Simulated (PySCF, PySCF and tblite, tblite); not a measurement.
# C₄H₉NO: conformers and averaged spectra, part 2 of 3

PySCF and tblite. Atoms count from 0.

### 8 Shieldings, conformer 2: PBE0/pcSseg-1 in chloroform

Job settings and geometry (Å):

```
{"job": {"xc": "PBE0", "basis": "pcSseg-1", "solvent": "chloroform", "kind": "nmr", "pop": false}, "charge": 0, "multiplicity": 1}
C      2.079475     0.404405    -0.366556
C      0.655337    -0.112888    -0.526863
C     -0.081299    -0.152311     0.816213
C     -1.487956    -0.688926     0.627773
N     -2.368257     0.228274     0.157381
O     -1.809862    -1.833203     0.848938
H      2.645643    -0.237836     0.303739
H      2.077494     1.411576     0.045409
H      2.585819     0.427596    -1.328527
H      0.111700     0.527653    -1.225940
H      0.675851    -1.120073    -0.946908
H     -0.117870     0.848298     1.251399
H      0.448418    -0.815691     1.500265
H     -3.315757    -0.055880    -0.027155
H     -2.103149     1.176994    -0.034316
```

Standard output:

```text
coarse grid: 12072 points
cycle   1  E = -287.3080921861  dE =  7.480e-01  |g| = 8.289e-01  |ddm| = 3.262e+00
cycle   2  E = -287.0199365907  dE =  2.882e-01  |g| = 1.488e+00  |ddm| = 1.926e+00
cycle   3  E = -287.4365194423  dE = -4.166e-01  |g| = 1.891e-01  |ddm| = 1.392e+00
cycle   4  E = -287.4438404125  dE = -7.321e-03  |g| = 5.149e-02  |ddm| = 1.564e-01
cycle   5  E = -287.4443384581  dE = -4.980e-04  |g| = 1.499e-02  |ddm| = 3.706e-02
cycle   6  E = -287.4443879939  dE = -4.954e-05  |g| = 3.261e-03  |ddm| = 1.243e-02
cycle   7  E = -287.4443900449  dE = -2.051e-06  |g| = 8.871e-04  |ddm| = 2.534e-03
final grid: 115384 points
cycle   8  E = -287.4876090440  dE = -2.551e-05  |g| = 1.280e-02  |ddm| = 2.603e-02
cycle   9  E = -287.4875489078  dE =  6.014e-05  |g| = 2.202e-02  |ddm| = 2.370e-02
cycle  10  E = -287.4876419354  dE = -9.303e-05  |g| = 2.317e-03  |ddm| = 1.591e-02
cycle  11  E = -287.4876430694  dE = -1.134e-06  |g| = 1.483e-04  |ddm| = 1.719e-03
cycle  12  E = -287.4876430735  dE = -4.069e-09  |g| = 8.657e-05  |ddm| = 2.115e-04
cycle  13  E = -287.4876430751  dE = -1.691e-09  |g| = 1.546e-05  |ddm| = 7.801e-05
cycle  14  E = -287.4876430752  dE = -5.321e-11  |g| = 3.269e-06  |ddm| = 1.369e-05
converged SCF energy = -287.4876430752

GIAO shielding tensors (ppm)
atom      isotropic    diamagn.    paramagn.     s11        s22        s33       span
  0 C      169.742     246.419     -76.677    159.063    162.252    187.912     28.849
  1 C      159.374     248.217     -88.843    146.958    161.189    169.974     23.016
  2 C      142.827     251.337    -108.510    122.478    135.314    170.688     48.210
  3 C        9.342     246.502    -237.159    -74.752      3.923     98.856    173.608
  4 N      148.418     323.478    -175.060     49.770    155.610    239.875    190.105
  5 O      -54.098     400.392    -454.490   -315.198   -161.178    314.082    629.280
  6 H       30.708      29.395       1.313     26.493     28.893     36.738     10.244
  7 H       30.764      29.822       0.942     26.662     29.058     36.571      9.909
  8 H       30.347      28.502       1.845     25.914     27.485     37.641     11.728
  9 H       30.094      32.582      -2.488     25.144     30.330     34.809      9.665
 10 H       29.910      31.824      -1.915     25.380     29.773     34.576      9.196
 11 H       29.518      32.592      -3.073     26.478     29.739     32.338      5.860
 12 H       29.858      31.977      -2.120     26.335     29.538     33.700      7.365
 13 H       26.880      29.607      -2.726     22.256     23.272     35.114     12.858
 14 H       26.376      33.133      -6.757     21.702     26.101     31.325      9.622
```

Run time: 18 s. Hardware: 1 thread of Intel Xeon Platinum 8259CL at 2.50GHz, shared host; peak memory 0.85 GiB.

In short: HOMO -7.35 eV, LUMO 0.90 eV; dipole 4.72 D.

### 9 Single-point energy, conformer 2: B3LYP/def2-TZVP in chloroform

The job, as its differences from that of step 8:

```diff
@@ -1,2 +1,2 @@
-{"job": {"xc": "PBE0", "basis": "pcSseg-1", "solvent": "chloroform", "kind": "nmr", "pop": false}, "charge": 0, "multiplicity": 1}
+{"job": {"xc": "B3LYP", "basis": "def2-TZVP", "solvent": "chloroform", "kind": "sp"}, "charge": 0, "multiplicity": 1}
 C      2.079475     0.404405    -0.366556
```

Standard output:

```text
coarse grid: 12072 points
cycle   1  E = -287.8146314441  dE =  7.144e-01  |g| = 9.285e-01  |ddm| = 2.748e+00
cycle   2  E = -287.3560565071  dE =  4.586e-01  |g| = 1.790e+00  |ddm| = 5.481e+00
cycle   3  E = -287.9677118699  dE = -6.117e-01  |g| = 2.641e-01  |ddm| = 4.701e+00
cycle   4  E = -287.9815294681  dE = -1.382e-02  |g| = 7.647e-02  |ddm| = 2.122e-01
cycle   5  E = -287.9826193085  dE = -1.090e-03  |g| = 2.172e-02  |ddm| = 5.216e-02
cycle   6  E = -287.9827201603  dE = -1.009e-04  |g| = 5.048e-03  |ddm| = 2.199e-02
cycle   7  E = -287.9827252803  dE = -5.120e-06  |g| = 1.173e-03  |ddm| = 5.443e-03
final grid: 115384 points
cycle   8  E = -287.9749297634  dE = -6.854e-05  |g| = 8.550e-03  |ddm| = 6.818e-02
cycle   9  E = -287.9749068737  dE =  2.289e-05  |g| = 1.365e-02  |ddm| = 1.466e-02
cycle  10  E = -287.9749447651  dE = -3.789e-05  |g| = 2.508e-03  |ddm| = 1.205e-02
cycle  11  E = -287.9749459149  dE = -1.150e-06  |g| = 2.605e-04  |ddm| = 3.099e-03
cycle  12  E = -287.9749459276  dE = -1.266e-08  |g| = 1.060e-04  |ddm| = 2.301e-04
cycle  13  E = -287.9749459300  dE = -2.389e-09  |g| = 2.897e-05  |ddm| = 1.309e-04
cycle  14  E = -287.9749459302  dE = -1.780e-10  |g| = 7.221e-06  |ddm| = 2.266e-05
converged SCF energy = -287.9749459302
```

Run time: 19 s. Hardware: 1 thread of Intel Xeon Platinum 8259CL at 2.50GHz, shared host; peak memory 0.93 GiB.

In short: HOMO -7.12 eV, LUMO 0.52 eV; dipole 4.80 D.

### 10 Shieldings, conformer 3: PBE0/pcSseg-1 in chloroform

Job settings and geometry (Å):

```
{"job": {"xc": "PBE0", "basis": "pcSseg-1", "solvent": "chloroform", "kind": "nmr", "pop": false}, "charge": 0, "multiplicity": 1}
C      2.212234    -0.491131    -0.169297
C      1.024581     0.461482    -0.165471
C     -0.300115    -0.288812    -0.064248
C     -1.486801     0.659948    -0.060641
N     -2.684777     0.028157     0.030700
O     -1.402488     1.863181    -0.129959
H      2.234323    -1.081476     0.744738
H      3.143983     0.064098    -0.239981
H      2.155368    -1.172849    -1.015739
H      1.103176     1.152983     0.674562
H      1.022352     1.059096    -1.078112
H     -0.327885    -0.880545     0.854550
H     -0.408919    -0.975507    -0.907915
H     -2.763507    -0.970911     0.084253
H     -3.525939     0.580274     0.038513
```

Standard output:

```text
coarse grid: 12072 points
cycle   1  E = -287.3076550323  dE =  7.526e-01  |g| = 8.287e-01  |ddm| = 3.285e+00
cycle   2  E = -287.0156255965  dE =  2.920e-01  |g| = 1.492e+00  |ddm| = 2.031e+00
cycle   3  E = -287.4367609558  dE = -4.211e-01  |g| = 1.903e-01  |ddm| = 1.491e+00
cycle   4  E = -287.4441201362  dE = -7.359e-03  |g| = 5.114e-02  |ddm| = 1.551e-01
cycle   5  E = -287.4446045124  dE = -4.844e-04  |g| = 1.501e-02  |ddm| = 3.563e-02
cycle   6  E = -287.4446542207  dE = -4.971e-05  |g| = 3.261e-03  |ddm| = 1.250e-02
cycle   7  E = -287.4446563076  dE = -2.087e-06  |g| = 8.533e-04  |ddm| = 2.513e-03
final grid: 115384 points
cycle   8  E = -287.4886347887  dE = -2.043e-05  |g| = 1.279e-02  |ddm| = 2.442e-02
cycle   9  E = -287.4885761555  dE =  5.863e-05  |g| = 2.190e-02  |ddm| = 2.459e-02
cycle  10  E = -287.4886673221  dE = -9.117e-05  |g| = 2.350e-03  |ddm| = 1.641e-02
cycle  11  E = -287.4886685034  dE = -1.181e-06  |g| = 1.250e-04  |ddm| = 1.784e-03
cycle  12  E = -287.4886685060  dE = -2.670e-09  |g| = 8.126e-05  |ddm| = 2.069e-04
cycle  13  E = -287.4886685075  dE = -1.483e-09  |g| = 1.172e-05  |ddm| = 7.105e-05
cycle  14  E = -287.4886685075  dE = -2.933e-11  |g| = 2.479e-06  |ddm| = 1.173e-05
converged SCF energy = -287.4886685075

GIAO shielding tensors (ppm)
atom      isotropic    diamagn.    paramagn.     s11        s22        s33       span
  0 C      171.821     246.314     -74.493    162.553    164.873    188.038     25.486
  1 C      165.624     246.677     -81.053    158.079    166.367    172.426     14.347
  2 C      147.955     254.135    -106.180    123.087    139.438    181.341     58.254
  3 C       10.637     246.131    -235.494    -72.662      7.807     96.766    169.428
  4 N      148.400     322.127    -173.727     44.942    152.676    247.581    202.640
  5 O      -49.543     403.514    -453.057   -337.424   -156.422    345.217    682.641
  6 H       30.865      29.778       1.086     26.707     28.941     36.947     10.239
  7 H       30.413      28.047       2.366     25.658     27.841     37.741     12.084
  8 H       30.863      29.639       1.224     26.710     28.930     36.948     10.238
  9 H       30.174      31.775      -1.601     25.127     29.967     35.427     10.300
 10 H       30.174      31.633      -1.459     25.127     29.968     35.426     10.298
 11 H       29.522      33.278      -3.756     25.262     30.149     33.156      7.894
 12 H       29.524      33.064      -3.540     25.267     30.148     33.157      7.890
 13 H       26.345      31.948      -5.602     21.803     25.599     31.634      9.831
 14 H       26.756      28.857      -2.102     21.967     22.867     35.432     13.465
```

Run time: 18 s. Hardware: 1 thread of Intel Xeon Platinum 8259CL at 2.50GHz, shared host; peak memory 0.84 GiB.

In short: HOMO -7.46 eV, LUMO 0.95 eV; dipole 4.52 D.

### 11 Single-point energy, conformer 3: B3LYP/def2-TZVP in chloroform

The job, as its differences from that of step 10:

```diff
@@ -1,2 +1,2 @@
-{"job": {"xc": "PBE0", "basis": "pcSseg-1", "solvent": "chloroform", "kind": "nmr", "pop": false}, "charge": 0, "multiplicity": 1}
+{"job": {"xc": "B3LYP", "basis": "def2-TZVP", "solvent": "chloroform", "kind": "sp"}, "charge": 0, "multiplicity": 1}
 C      2.212234    -0.491131    -0.169297
```

Standard output:

```text
coarse grid: 12072 points
cycle   1  E = -287.8138199633  dE =  7.204e-01  |g| = 9.303e-01  |ddm| = 2.746e+00
cycle   2  E = -287.3475424724  dE =  4.663e-01  |g| = 1.798e+00  |ddm| = 5.629e+00
cycle   3  E = -287.9682725136  dE = -6.207e-01  |g| = 2.660e-01  |ddm| = 4.855e+00
cycle   4  E = -287.9822242088  dE = -1.395e-02  |g| = 7.642e-02  |ddm| = 2.154e-01
cycle   5  E = -287.9832893539  dE = -1.065e-03  |g| = 2.216e-02  |ddm| = 4.908e-02
cycle   6  E = -287.9833943228  dE = -1.050e-04  |g| = 5.121e-03  |ddm| = 2.120e-02
cycle   7  E = -287.9833996840  dE = -5.361e-06  |g| = 1.120e-03  |ddm| = 5.257e-03
final grid: 115384 points
cycle   8  E = -287.9752612357  dE = -6.481e-05  |g| = 8.345e-03  |ddm| = 6.264e-02
cycle   9  E = -287.9752402849  dE =  2.095e-05  |g| = 1.321e-02  |ddm| = 1.518e-02
cycle  10  E = -287.9752753789  dE = -3.509e-05  |g| = 2.446e-03  |ddm| = 1.279e-02
cycle  11  E = -287.9752764857  dE = -1.107e-06  |g| = 2.379e-04  |ddm| = 3.156e-03
cycle  12  E = -287.9752764963  dE = -1.055e-08  |g| = 9.769e-05  |ddm| = 2.197e-04
cycle  13  E = -287.9752764983  dE = -2.028e-09  |g| = 2.449e-05  |ddm| = 1.191e-04
cycle  14  E = -287.9752764984  dE = -1.241e-10  |g| = 7.564e-06  |ddm| = 1.810e-05
converged SCF energy = -287.9752764984
```

Wall time 19 s (1 thread of Intel Xeon Platinum 8259CL at 2.50GHz, shared host); peak memory 0.92 GiB.

In short: HOMO -7.20 eV, LUMO 0.58 eV; dipole 4.54 D.

### 12 Shieldings, conformer 4: PBE0/pcSseg-1 in chloroform

Job settings and geometry (Å):

```
{"job": {"xc": "PBE0", "basis": "pcSseg-1", "solvent": "chloroform", "kind": "nmr", "pop": false}, "charge": 0, "multiplicity": 1}
C     -1.604331     0.810209    -0.272481
C     -0.763408     0.229291     0.857208
C      0.051184    -0.982865     0.390634
C      1.081298    -0.584456    -0.651387
N      2.147807     0.078568    -0.141053
O      0.976741    -0.816735    -1.833499
H     -2.318766     0.072768    -0.630258
H     -0.972662     1.100451    -1.108251
H     -2.152911     1.684794     0.069996
H     -0.090509     0.998882     1.243946
H     -1.417761    -0.080475     1.675426
H     -0.616432    -1.719138    -0.057606
H      0.559687    -1.439490     1.242298
H      2.244739     0.262773     0.840653
H      2.870910     0.393413    -0.765833
```

Standard output:

```text
coarse grid: 12072 points
cycle   1  E = -287.3071035018  dE =  7.513e-01  |g| = 8.278e-01  |ddm| = 3.251e+00
cycle   2  E = -287.0206290738  dE =  2.865e-01  |g| = 1.483e+00  |ddm| = 1.912e+00
cycle   3  E = -287.4350950078  dE = -4.145e-01  |g| = 1.917e-01  |ddm| = 1.385e+00
cycle   4  E = -287.4426204577  dE = -7.525e-03  |g| = 5.135e-02  |ddm| = 1.576e-01
cycle   5  E = -287.4431269858  dE = -5.065e-04  |g| = 1.358e-02  |ddm| = 3.602e-02
cycle   6  E = -287.4431665174  dE = -3.953e-05  |g| = 3.682e-03  |ddm| = 1.158e-02
cycle   7  E = -287.4431692409  dE = -2.724e-06  |g| = 7.932e-04  |ddm| = 2.832e-03
final grid: 115384 points
cycle   8  E = -287.4870319613  dE = -2.494e-05  |g| = 1.262e-02  |ddm| = 2.705e-02
cycle   9  E = -287.4869725586  dE =  5.940e-05  |g| = 2.180e-02  |ddm| = 2.291e-02
cycle  10  E = -287.4870639291  dE = -9.137e-05  |g| = 2.293e-03  |ddm| = 1.546e-02
cycle  11  E = -287.4870650256  dE = -1.097e-06  |g| = 1.440e-04  |ddm| = 1.714e-03
cycle  12  E = -287.4870650299  dE = -4.291e-09  |g| = 6.953e-05  |ddm| = 1.860e-04
cycle  13  E = -287.4870650310  dE = -1.045e-09  |g| = 1.948e-05  |ddm| = 6.698e-05
cycle  14  E = -287.4870650311  dE = -8.129e-11  |g| = 3.860e-06  |ddm| = 1.582e-05
converged SCF energy = -287.4870650311

GIAO shielding tensors (ppm)
atom      isotropic    diamagn.    paramagn.     s11        s22        s33       span
  0 C      171.918     248.287     -76.369    159.542    169.986    186.228     26.686
  1 C      160.929     247.569     -86.640    152.620    160.684    169.484     16.864
  2 C      144.561     250.817    -106.256    131.150    138.377    164.155     33.005
  3 C        9.414     246.610    -237.196    -73.254      1.890     99.607    172.862
  4 N      149.058     324.008    -174.950     48.877    158.553    239.743    190.865
  5 O      -70.534     402.328    -472.862   -356.811   -164.931    310.142    666.954
  6 H       30.824      30.190       0.635     27.079     28.333     37.061      9.981
  7 H       30.582      31.244      -0.662     25.970     30.619     35.157      9.187
  8 H       30.549      29.090       1.459     25.871     27.778     37.999     12.128
  9 H       30.115      32.163      -2.049     25.864     29.260     35.220      9.356
 10 H       29.910      30.479      -0.569     25.096     28.371     36.265     11.169
 11 H       29.971      31.523      -1.553     26.937     28.639     34.336      7.399
 12 H       29.110      31.131      -2.021     25.776     27.909     33.645      7.870
 13 H       26.294      32.724      -6.430     21.645     25.722     31.515      9.871
 14 H       26.793      30.361      -3.569     22.101     23.268     35.008     12.907
```

Run time: 18 s. Hardware: 1 thread of Intel Xeon Platinum 8259CL at 2.50GHz, shared host; peak memory 0.84 GiB.

This run: HOMO -7.33 eV, LUMO 0.79 eV; dipole 4.71 D.

### 13 Single-point energy, conformer 4: B3LYP/def2-TZVP in chloroform

The job, as its differences from that of step 12:

```diff
@@ -1,2 +1,2 @@
-{"job": {"xc": "PBE0", "basis": "pcSseg-1", "solvent": "chloroform", "kind": "nmr", "pop": false}, "charge": 0, "multiplicity": 1}
+{"job": {"xc": "B3LYP", "basis": "def2-TZVP", "solvent": "chloroform", "kind": "sp"}, "charge": 0, "multiplicity": 1}
 C     -1.604331     0.810209    -0.272481
```

Standard output:

```text
coarse grid: 12072 points
cycle   1  E = -287.8135659948  dE =  7.175e-01  |g| = 9.276e-01  |ddm| = 2.751e+00
cycle   2  E = -287.3548616718  dE =  4.587e-01  |g| = 1.788e+00  |ddm| = 5.712e+00
cycle   3  E = -287.9661304716  dE = -6.113e-01  |g| = 2.669e-01  |ddm| = 4.962e+00
cycle   4  E = -287.9802034419  dE = -1.407e-02  |g| = 7.721e-02  |ddm| = 2.182e-01
cycle   5  E = -287.9813418961  dE = -1.138e-03  |g| = 1.963e-02  |ddm| = 4.999e-02
cycle   6  E = -287.9814206481  dE = -7.875e-05  |g| = 5.806e-03  |ddm| = 1.790e-02
cycle   7  E = -287.9814277098  dE = -7.062e-06  |g| = 1.032e-03  |ddm| = 6.485e-03
final grid: 115384 points
cycle   8  E = -287.9736980423  dE = -6.298e-05  |g| = 8.391e-03  |ddm| = 7.109e-02
cycle   9  E = -287.9736759471  dE =  2.210e-05  |g| = 1.340e-02  |ddm| = 1.401e-02
cycle  10  E = -287.9737122821  dE = -3.633e-05  |g| = 2.492e-03  |ddm| = 1.108e-02
cycle  11  E = -287.9737134066  dE = -1.124e-06  |g| = 2.614e-04  |ddm| = 3.129e-03
cycle  12  E = -287.9737134198  dE = -1.318e-08  |g| = 8.943e-05  |ddm| = 3.043e-04
cycle  13  E = -287.9737134213  dE = -1.541e-09  |g| = 3.329e-05  |ddm| = 9.883e-05
cycle  14  E = -287.9737134215  dE = -2.365e-10  |g| = 6.919e-06  |ddm| = 2.543e-05
converged SCF energy = -287.9737134215
```

Wall time 20 s (1 thread of Intel Xeon Platinum 8259CL at 2.50GHz, shared host); peak memory 0.91 GiB.

Key values: HOMO -7.11 eV, LUMO 0.41 eV; dipole 4.80 D.

### 14 Couplings, conformer 1: B3LYP/pcSseg-1+pcJ-1

Job settings and geometry (Å):

```
{"job": {"xc": "B3LYP", "basis": {"default": "pcSseg-1", "H": "pcJ-1"}, "nuclei": ["H", "F", "P", "Si", "B"], "kind": "j"}, "charge": 0, "multiplicity": 1}
C      1.722147     0.550306    -0.605683
C      1.118823    -0.702435     0.017023
C     -0.365148    -0.837533    -0.323488
C     -1.190621     0.220568     0.390629
N     -2.248766     0.680214    -0.322321
O     -0.953752     0.620570     1.506825
H      2.777676     0.627944    -0.356890
H      1.215355     1.435950    -0.229880
H      1.625840     0.527907    -1.690083
H      1.653989    -1.585863    -0.337465
H      1.218016    -0.650472     1.102080
H     -0.731426    -1.810239     0.015837
H     -0.516373    -0.771447    -1.402323
H     -2.861115     1.356561     0.103072
H     -2.469057     0.345959    -1.242600
```

Standard output:

```text
coarse grid: 12072 points
cycle   1  E = -287.6050150843  dE =  7.356e-01  |g| = 9.316e-01  |ddm| = 2.908e+00
cycle   2  E = -286.9496730624  dE =  6.553e-01  |g| = 2.003e+00  |ddm| = 2.999e+00
cycle   3  E = -287.7623051081  dE = -8.126e-01  |g| = 3.010e-01  |ddm| = 2.468e+00
cycle   4  E = -287.7805178051  dE = -1.821e-02  |g| = 9.942e-02  |ddm| = 2.724e-01
cycle   5  E = -287.7824361719  dE = -1.918e-03  |g| = 2.135e-02  |ddm| = 6.372e-02
cycle   6  E = -287.7825245196  dE = -8.835e-05  |g| = 8.139e-03  |ddm| = 1.981e-02
cycle   7  E = -287.7825391667  dE = -1.465e-05  |g| = 1.436e-03  |ddm| = 6.844e-03
cycle   8  E = -287.7825395742  dE = -4.074e-07  |g| = 4.480e-04  |ddm| = 1.808e-03
final grid: 115384 points
cycle   9  E = -287.8380172428  dE = -3.928e-05  |g| = 7.053e-03  |ddm| = 2.119e-02
cycle  10  E = -287.8380008259  dE =  1.642e-05  |g| = 1.146e-02  |ddm| = 1.207e-02
cycle  11  E = -287.8380271818  dE = -2.636e-05  |g| = 2.394e-03  |ddm| = 8.941e-03
cycle  12  E = -287.8380282764  dE = -1.095e-06  |g| = 1.678e-04  |ddm| = 2.015e-03
cycle  13  E = -287.8380282817  dE = -5.332e-09  |g| = 8.044e-05  |ddm| = 2.312e-04
cycle  14  E = -287.8380282831  dE = -1.420e-09  |g| = 2.193e-05  |ddm| = 8.025e-05
cycle  15  E = -287.8380282832  dE = -1.000e-10  |g| = 6.103e-06  |ddm| = 2.038e-05
converged SCF energy = -287.8380282832

Indirect spin-spin couplings (Hz)
  i      j    bonds     total        FC       PSO       DSO        SD
  6 H    7 H    2    -14.181   -14.051     2.449    -2.579         -
  6 H    8 H    2    -13.580   -13.438     2.541    -2.683         -
  6 H    9 H    3      3.817     3.951     0.374    -0.507         -
  6 H   10 H    3      3.456     3.564     0.320    -0.427         -
  6 H   11 H    4      1.829     2.042     1.490    -1.703         -
  6 H   12 H    4     -0.279    -0.051     1.252    -1.480         -
  6 H   13 H    6     -0.160     0.028     0.958    -1.146         -
  6 H   14 H    6     -0.165     0.002     0.879    -1.046         -
  7 H    8 H    2    -12.613   -12.507     2.377    -2.483         -
  7 H    9 H    3     15.258    15.676     2.401    -2.819         -
  7 H   10 H    3      4.395     4.470     0.146    -0.221         -
  7 H   11 H    4     -0.629    -0.365     1.437    -1.701         -
  7 H   12 H    4     -0.315    -0.225     0.175    -0.265         -
  8 H    9 H    3      3.845     3.982     0.425    -0.562         -
  8 H   10 H    3     14.566    14.974     2.391    -2.800         -
  8 H   11 H    4     -0.427    -0.211     1.197    -1.413         -
  8 H   13 H    6     -0.156     0.005     0.759    -0.920         -
  9 H   10 H    2    -13.408   -13.354     2.154    -2.208         -
  9 H   11 H    3      5.761     5.793    -0.009    -0.023         -
  9 H   12 H    3      2.020     2.126     0.425    -0.531         -
  9 H   13 H    5      0.481     0.721     1.368    -1.607         -
 10 H   11 H    3      2.506     2.566     0.313    -0.373         -
 10 H   12 H    3     13.105    13.474     2.327    -2.696         -
 10 H   13 H    5     -0.338    -0.085     1.134    -1.388         -
 10 H   14 H    5     -0.295    -0.051     1.185    -1.429         -
 11 H   12 H    2    -14.760   -14.799     2.045    -2.006         -
 11 H   13 H    4     -1.096    -0.774     1.697    -2.019         -
 11 H   14 H    4     -0.578    -0.477     0.310    -0.411         -
 12 H   13 H    4      0.848     1.166     1.847    -2.164         -
 12 H   14 H    4      0.222    -0.091    -1.984     2.298         -
 13 H   14 H    2      6.369     6.203     6.028    -5.863         -
```

It took 24 s on 1 thread of Intel Xeon Platinum 8259CL at 2.50GHz, shared host; peak memory 0.96 GiB.

Key values: HOMO -7.01 eV, LUMO 0.62 eV; dipole 3.62 D.

(Continued in part 3 of 3.)
